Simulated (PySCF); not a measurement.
Structure problem from calculated spectra and properties.

Formula: C5H6.

| Property | Result |
| --- | --- |
| Rotational structure | rotational constants A, B, C: 8.753, 8.751, 5.828 GHz [PBE0-D3(BJ)/def2-SVP] |
| 13C NMR | chemical shifts (computed TMS as zero) by class: 72.4 (3 C), -3.3 (2 C) ppm [GIAO PBE0/pcSseg-1] |
| Dipole | 0.00 D [B3LYP/def2-SVPD] |
| XPS | C1s 291.2 (×2), C1s 291.3 (×3) eV [ΔSCF SCAN, pcX-2 on the ionised atom, pcseg-1 elsewhere, spin-free X2C] |
| 1H NMR | chemical shifts (computed TMS as zero) by class: 1.62 (6 H) ppm [GIAO PBE0/pcSseg-1] |
| Valence photoelectron | vertical ionisation energy: 9.67 eV [ΔSCF B3LYP/def2-SVPD] |
| UV, strongest line | among the 10 lowest singlet transitions: S2 at 7.67 eV (162 nm, f = 0.251) [TDDFT B3LYP/def2-SVPD] |

Gas-phase values; electronic properties from PySCF, density fitting. Levels stand in brackets. Isolated species at its PBE0-D3(BJ)/def2-SVP geometry, gas phase. NMR classes are plain means over equivalent atoms (diastereotopic ones count apart unless rotation or inversion swaps them), as if these changed places fast.

Problem. Give a SMILES that accounts for the data.

Solution. Numbering: `[CH2:1]1[C:2]23[CH2:3][C:4]12[CH2:5]3`. Its formula, C5H6, gives 3 degrees of unsaturation: 3 rings and 0 π bonds in the structure found. 5 carbons fall into 2 classes; from least to most shielded: three-membered-ring carbon [C1/C3/C5] (72.4 ppm, 3 C), sp3 carbon at a ring junction [C2/C4] (-3.3 ppm, 2 C). All hydrogens form one class (1.62 ppm): methylene hydrogen. The core levels belong to: C1s 291.2 eV, sp3 carbon at a ring junction [C2/C4]; C1s 291.3 eV, three-membered-ring carbon [C1/C3/C5]. The first electron is taken from the HOMO, whose largest Löwdin shares are 0.39 on each of 2 atoms of one kind (sp3 carbon at a ring junction). The vanishing dipole is forced by symmetry. The optimised geometry has point group D3h and is an oblate symmetric top (the spread among constants that symmetry makes equal is optimisation noise). Structure: [1.1.1]propellane (`C1C23CC13C2`). Computed isomers that give other values at the same levels: `C=CC1C=C1` (13C chemical shifts (computed TMS as zero) by class: 156.6 (1 C), 123.5 (2 C), 119.1 (1 C), 25.1 (1 C) ppm); `C=C1C=C1C` (13C chemical shifts (computed TMS as zero) by class: 149.7 (1 C), 132.5 (1 C), 127.9 (1 C), 62.0 (1 C), 12.8 (1 C) ppm); `C1=C[C@H]2C[C@@H]12` (13C chemical shifts (computed TMS as zero) by class: 156.0 (2 C), 57.6 (1 C), 18.8 (2 C) ppm). The assignments are read from this structure; whether some other isomer fits the data as well wasn't checked.

Timing: 7 timed runs behind this (inputs of 11 atoms) needed 5.5 to 35 s of wall time each (median 12 s), on one thread of Arm Neoverse N1 (where recorded). Among them: PBE0/pcSseg-1 NMR shielding (4 runs), 5.5 to 12 s each; TDDFT B3LYP/def2-SVPD, 33 s; PBE0-D3(BJ)/def2-SVP geometry optimisation, 35 s. This isn't a like-for-like benchmark. Some hosts were shared with other jobs.
